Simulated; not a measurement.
The input, for the program:

```yaml
crystal:
  periodic: [false, false, false]
  atoms:
    - {symbol: W, position_ang: [0.000000, 0.000000, 0.000000]}
    - {symbol: Ge, position_ang: [0.000000, 0.000000, 2.569200]}
basis:
  gaussian: {orbitals: def2-SVP}
magnetization: {spin_polarized: false, initial_magnetization: 6}
correlation: {method: ccsd_t, frozen_orbitals: {W: 20}}
output: {forces: true}
```

```sh
$ dft run in.yaml --threads 1 --pin off --events-out ev --progress --plain --max-ram 2393MiB
```

What does the program do with this input?

Refused. The input was made wrong on purpose (wrong frozen-orbital counts), so the run isn't a sound calculation of what was asked.
```
Error: "frozen_orbitals" has no count for Ge
```

Run time: the CCSD(T)/def2-SVP run behind this (2 atoms in its input) lasted 0.06 s of wall time on one thread of Arm Neoverse V1. The host was shared, so the time is rough. The program was a development build.
